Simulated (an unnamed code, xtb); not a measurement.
**Two isomers of C3H6ClF**

Structure X is `C[C@H](Cl)CF`, a singlet and structure Y is `CC(C)(F)Cl`, a singlet. Both are isolated molecules in the gas phase, relaxed with PBE0-D3(BJ)/def2-SVP, each in the lowest conformer that the search found.

X (Å):

| atom | x (Å) | y (Å) | z (Å) |
| --- | --- | --- | --- |
| C | -0.9474 | 0.5734 | 0.5936 |
| C | -1.0782 | -0.5264 | 1.6198 |
| C | -1.0260 | -1.9186 | 1.0191 |
| Cl | 0.2463 | -0.4336 | 2.8316 |
| F | -2.0513 | -2.0585 | 0.1184 |
| H | 0.0176 | 0.5033 | 0.0692 |
| H | -1.0179 | 1.5633 | 1.0646 |
| H | -1.7566 | 0.4729 | -0.1452 |
| H | -2.0141 | -0.4158 | 2.1878 |
| H | -0.0640 | -2.0693 | 0.4998 |
| H | -1.1290 | -2.6814 | 1.8074 |

Y (Å):

```tsv
atom	x (Å)	y (Å)	z (Å)
C	0.0517	-0.4042	-1.3476
C	-0.6431	0.8364	-0.8419
C	-1.3318	0.6850	0.4923
Cl	0.5714	2.1734	-0.7202
F	-1.5687	1.2222	-1.7663
H	-0.6876	-1.2118	-1.4588
H	0.5074	-0.2007	-2.3256
H	0.8339	-0.7246	-0.6474
H	-2.0971	-0.1020	0.4160
H	-0.6104	0.4127	1.2736
H	-1.8182	1.6302	0.7672
```

Runs give these differences E(Y) − E(X): GFN2-xTB −18.8 kJ/mol; HF/STO-3G −31.9 kJ/mol (at GFN2-xTB geometries); r2SCAN-D4/def2-SVP −35.5 kJ/mol (at GFN2-xTB geometries).

Question: Estimate E(Y) − E(X) at the level CCSD(T)/def2-SVP + ΔMP2/def2-TZVPP.

Answer: Calculated at CCSD(T)/def2-SVP + ΔMP2/def2-TZVPP: E(Y) − E(X) = −24.8 kJ/mol, so structure Y lies lower.

How the difference moves with the method:

```tsv
level	geometry	E(Y) − E(X) (kJ/mol)	departure from the last row (kJ/mol)	job, with rough time for the two
GFN2-xTB	GFN2-xTB	−18.8	+6.0	optimisation
HF/STO-3G	GFN2-xTB	−31.9	−7.1	single point, 0.34 s
r2SCAN-D4/def2-SVP	GFN2-xTB	−35.5	−10.6	single point, 4 s
PBE0-D3(BJ)/def2-SVP	PBE0-D3(BJ)/def2-SVP	−28.8	−4.0	optimisation, 25 s
HF/def2-SVP	PBE0-D3(BJ)/def2-SVP	−19.4	+5.4	part of the CCSD(T) run
MP2/def2-SVP	PBE0-D3(BJ)/def2-SVP	−29.4	−4.5	part of the CCSD(T) run
CCSD(T)/def2-SVP	PBE0-D3(BJ)/def2-SVP	−27.7	−2.9	single point
CCSD(T)/def2-SVP + ΔMP2/def2-TZVPP	PBE0-D3(BJ)/def2-SVP	−24.8		single point, 30 s
```

As drawn, both hold the same kinds of bond in the same numbers. Structure X has 1 methyl group, Y 2.

The levels shown agree on the order. The largest departure from CCSD(T)/def2-SVP + ΔMP2/def2-TZVPP is that of r2SCAN-D4/def2-SVP, 10.6 kJ/mol. The last row adds to CCSD(T) the change of the MP2 difference between the two basis sets, here +2.9 kJ/mol.

With harmonic frequencies from PBE0-D3(BJ)/def2-SVP (ideal gas, rigid rotor, one conformer each, 298.15 K, 1 atm): the zero-point term adds −3.9 kJ/mol; ΔH is −28.7 and ΔG −27.3 kJ/mol.

The correlated steps freeze 9 core orbitals. Mirror images aren't counted in ΔG. Codes used: unnamed code, xtb 6.7.1; the last row on 2 threads of Arm Neoverse V1 on a shared host.
